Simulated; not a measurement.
Cartesian coordinates in Å:
```
C 0.2880 -0.9070 -1.0277
C 0.0363 -0.1371 0.2453
O 1.2358 -0.1528 0.9929
O -1.0165 -0.6721 0.9672
C -0.2550 1.3372 -0.0326
O -1.2369 1.8833 0.3929
H 0.4963 -1.9453 -0.7665
H 1.1482 -0.4994 -1.5609
H -0.5922 -0.8716 -1.6711
H 0.9960 0.0202 1.9097
H -1.6214 0.0645 1.1539
H 0.5215 1.8802 -0.6030
```

The species carries charge 0 and has multiplicity 1.

Question: List the B3LYP/def2-TZVPP orbital energies in eV (the Gaussian-basis code of the program). (Best estimate.)

Answer: The calculation gave: Occupied: -521.44, -521.13, -520.98, -280.16, -279.82, -276.98, -30.14, -29.22, -27.74, -21.24, -18.41, -16.47, -15.25, -14.97, -13.18, -12.87, -11.47, -11.19, -11.17, -10.70, -10.43, -9.45, -8.50, -7.61. Lowest empty: -1.65, 0.75, 1.50, 1.89, 2.11, 2.82, 3.10, 3.67.

B3LYP here is the variant with VWN-RPA as its local correlation; programs differ in this.
